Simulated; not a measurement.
Total energies of `CC(C)(C)[SiH3]`.

```xyz
17

C    -0.167    1.544   -0.211
C    -0.084    0.041    0.055
C    -1.369   -0.638   -0.417
C     0.114   -0.209    1.549
Si    1.385   -0.678   -0.896
H    -0.312    1.761   -1.273
H    -1.014    1.978    0.333
H     0.737    2.064    0.117
H    -1.347   -1.717   -0.239
H    -1.545   -0.477   -1.485
H    -2.232   -0.232    0.124
H     1.024    0.267    1.923
H     0.174   -1.277    1.777
H    -0.730    0.202    2.115
H     1.220   -0.450   -2.359
H     2.654   -0.034   -0.457
H     1.491   -2.145   -0.656
```

Charge 0, multiplicity 1. All single points use the PBE0-D4/def2-TZVP geometry. Basis def2-TZVPP, the Gaussian-basis code of the program.

RPA on PBE orbitals: Hartree–Fock energy of these orbitals -447.40221 Eh, correlation -1.48369 Eh (frozen core).

```tsv
functional	energy without D4 (Eh)	D4 term (kJ/mol)
LDA (SPW92)	-446.50028	–
B2PLYP	-448.92461	–
```

Task: Give the same for PBE, revPBE, BLYP, r2SCAN, B97M-V, PBE0, B3LYP, r2SCANh, r2SCAN0, HSE06 (plane-wave form), BHLYP, CAM-B3LYP, LC-ωPBE, ωB97X-V, ωB97M-V, PBE-QIDH. (Best estimate.)

Result: Computed: 
```json
{"functional": "PBE", "energy without D4 (Eh)": "-448.81429", "D4 term (kJ/mol)": "-37.4"}
{"functional": "revPBE", "energy without D4 (Eh)": "-449.08800", "D4 term (kJ/mol)": "-118.6"}
{"functional": "BLYP", "energy without D4 (Eh)": "-449.08953", "D4 term (kJ/mol)": "-82.3"}
{"functional": "r2SCAN", "energy without D4 (Eh)": "-449.07559", "D4 term (kJ/mol)": "-9.7"}
{"functional": "B97M-V", "energy without D4 (Eh)": "-449.14007", "D4 term (kJ/mol)": "–"}
{"functional": "PBE0", "energy without D4 (Eh)": "-448.88151", "D4 term (kJ/mol)": "-31.6"}
{"functional": "B3LYP", "energy without D4 (Eh)": "-449.24025", "D4 term (kJ/mol)": "-59.6"}
{"functional": "r2SCANh", "energy without D4 (Eh)": "-449.07010", "D4 term (kJ/mol)": "-10.2"}
{"functional": "r2SCAN0", "energy without D4 (Eh)": "-449.06291", "D4 term (kJ/mol)": "-11.1"}
{"functional": "HSE06 (plane-wave form)", "energy without D4 (Eh)": "-448.86399", "D4 term (kJ/mol)": "-29.3"}
{"functional": "BHLYP", "energy without D4 (Eh)": "-449.10123", "D4 term (kJ/mol)": "-43.1"}
{"functional": "CAM-B3LYP", "energy without D4 (Eh)": "-449.11465", "D4 term (kJ/mol)": "-31.8"}
{"functional": "LC-ωPBE", "energy without D4 (Eh)": "-449.02519", "D4 term (kJ/mol)": "–"}
{"functional": "ωB97X-V", "energy without D4 (Eh)": "-449.12112", "D4 term (kJ/mol)": "–"}
{"functional": "ωB97M-V", "energy without D4 (Eh)": "-449.07840", "D4 term (kJ/mol)": "–"}
{"functional": "PBE-QIDH", "energy without D4 (Eh)": "-448.78113", "D4 term (kJ/mol)": "–"}
```

B3LYP takes the VWN-RPA correlation (the form of Gaussian; ORCA's B3LYP/G). HSE06 is the plane-wave form, built on full-range PBE exchange. The double hybrids freeze the cores in their second-order part.

LC-ωPBE has ω = 0.4 bohr⁻¹.

Wall times of runs on this molecule (17 atoms): LC-wPBE/def2-TZVPP single point, 2.3 s; PBE0-D4/def2-TZVPP single point, 2.8 s; B97M-V/def2-TZVPP single point, 6 s; wB97X-V/def2-TZVPP single point, 6 s; wB97M-V/def2-TZVPP single point, 9 s; PBE0-D4/def2-TZVP relaxation, 15 s. They ran on 4 threads of Intel Xeon 6975P-C. The hosts were shared, and the program was a development build.
